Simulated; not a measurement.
Input for the program: U-CCSD(T)/cc-pVDZ on CH3 (SMILES [CH3]), 2S+1 = 2, a point of a bond scan (R = 1.295 Å).

Input:
```yaml
crystal:
  periodic: [false, false, false]
  atoms:
    - {symbol: C, position_ang: [-0.00000000, -0.00000000, -0.00000000]}
    - {symbol: H, position_ang: [1.28297020, -0.17470499, -0.00278201]}
    - {symbol: H, position_ang: [-0.66064567, -0.85310733, 0.00453146]}
    - {symbol: H, position_ang: [-0.40849616, 0.99869481, -0.00221313]}
basis:
  gaussian:
    orbitals: cc-pVDZ
magnetization: {spin_polarized: true, initial_magnetization: 1}
correlation: {method: ccsd_t, electrons: outside_noble_gas}
scf: {omitted_lower_state_checks: [cluster_reference]}
```

Output:

```
WARN dft: RAYON_NUM_THREADS=1 ignored (pool sized by the plan → 1); use --threads N
Functional definition: HF
these checks for a lower state are left out or cut short: cluster_reference
integrals: 0.01 GiB planned
260 factors; integrals over basis functions are off by at most 2.2e-3 eV
mean field: 0.05 GiB planned
mean field evaluation 1: about -1075.3823 eV, gradient 9.3e0 eV
mean field evaluation 2: about -1075.3821 eV, gradient 9.3e0 eV
mean field evaluation 4: about -1075.9600 eV, gradient 1.0e0 eV
mean field evaluation 8: about -1075.9759 eV, gradient 2.3e-3 eV
mean field -1075.97586585 eV, -39.5413837474 hartree, gradient 1.9e-6 eV, S^2 0.768115; 0 other end points of the search recorded, 0 dependent functions left out
1 core orbitals not correlated
reference -1075.97586585 eV, -39.5413837474 hartree; 4, 3 occupied and 24, 25 virtual orbitals, 260 factors
second order -3.50080246 eV of doubles, -0.00000000 eV of singles
coupled cluster: 0.06 GiB planned
cycle   1  -3.98052061 eV  change   -4.8e-1 eV  update   4.4e-2
cycle   2  -4.14570316 eV  change   -1.7e-1 eV  update   1.8e-2
cycle   3  -4.16327836 eV  change   -1.8e-2 eV  update   6.5e-3
cycle   4  -4.16485156 eV  change   -1.6e-3 eV  update   2.4e-3
cycle   5  -4.16523143 eV  change   -3.8e-4 eV  update   8.1e-4
cycle   6  -4.16540137 eV  change   -1.7e-4 eV  update   2.6e-4
cycle   7  -4.16540539 eV  change   -4.0e-6 eV  update   9.7e-5
cycle   8  -4.16540629 eV  change   -9.0e-7 eV  update   2.8e-5
cycle   9  -4.16540632 eV  change   -3.3e-8 eV  update   8.8e-6
cycle  10  -4.16540660 eV  change   -2.8e-7 eV  update   2.7e-6
perturbative correction -0.07926482 eV, -0.0029129285 hartree
Total energy: -1080.22053727 eV, -39.6973725449 hartree
Checks for a lower state left out: cluster_reference
```

The calculation finished and met its thresholds.

Cost: very roughly 0.8 core-seconds.
